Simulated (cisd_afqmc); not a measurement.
Input (AFQMC/CISD/cc-pVTZ; cisd_afqmc is a phaseless AFQMC code with CISD trial states that reads the integrals written by the unnamed code):

Unnamed-code input:
```python
import cisd_afqmc

open("ham.yaml", "w").write("""\
crystal:
  periodic: [false, false, false]
  atoms:
    - {symbol: C, position_ang: [-0.38376570, -0.11595138, 0.30430806]}
    - {symbol: N, position_ang: [0.56491690, 0.17068459, -0.44795240]}
    - {symbol: H, position_ang: [-0.28078291, -0.07782846, 1.40780506]}
    - {symbol: H, position_ang: [-1.37104117, -0.42125542, -0.09798663]}
basis:
  gaussian:
    orbitals: cc-pVTZ
magnetization: {spin_polarized: true, initial_magnetization: 1}
correlation: {method: ccsd, electrons: outside_noble_gas, hamiltonian_folder: ham}
""")
rep = cisd_afqmc.dft("ham.yaml")
e_ccsd = rep["correlation"]["coupled_cluster"]["energy"]["hartree"]
out = cisd_afqmc.run("ham", e_ccsd, trial="CISD", walkers=2000, populations=1, threads=12, dt=0.005, steps=40, early=24, settle=10, least=100,
    cut=5e-5, rank_cut=2e-4, target=0.0004, seconds=1000, seed=4, memory=62639, gpu=True)
```

Output:

```
orbitals 86, occupied [6, 5], factors 441 of 506, rank of the doubles 396 of 885
E(HF) = -93.465446
E(CCSD) on the cut factors = -93.807818, shift to the whole factors -0.000006
Energy of the trial state on the determinant = -93.807795
  tau behind 7.2 of longer steps, mean of the populations' last blocks
   2.0  -93.82329
   4.0  -93.82297
   6.0  -93.82348
   8.0  -93.82476
  10.0  -93.82473
  12.0  -93.82374
  14.0  -93.82427
  16.0  -93.82363
  18.0  -93.82352
  20.0  -93.82325
  22.0  -93.82458
blocks 100 (0 outliers left out), error by blocks joined: 1: 0.00012, 2: 0.00014, 4: 0.00016, 8: 0.00019
E(AFQMC/CISD) = -93.82389 +/- 0.00019
```

The determinant is spin-contaminated: <S^2> is 0.95, 0.20 over the pure value.
